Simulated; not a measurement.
## Energy of Nb (space group No. 141) less that of bcc Nb, by level of theory

The No. 141 phase is a hypothetical one, with Nb in the β-Sn structure. No measured value is used here.

```
level (code)         value (meV/atom)
-------------------  ----------------
PBE                      599
PBEsol                   623
PBE-D3(BJ)               640
r²SCAN                     ?
```

Task: Complete the blanks.

Result: 
- r²SCAN, value (meV/atom): 593

Each level is taken at its own relaxed cell. The program's density-functional and Hartree–Fock values are scalar-relativistic unless marked +SOC, with PAW data made under PBE.
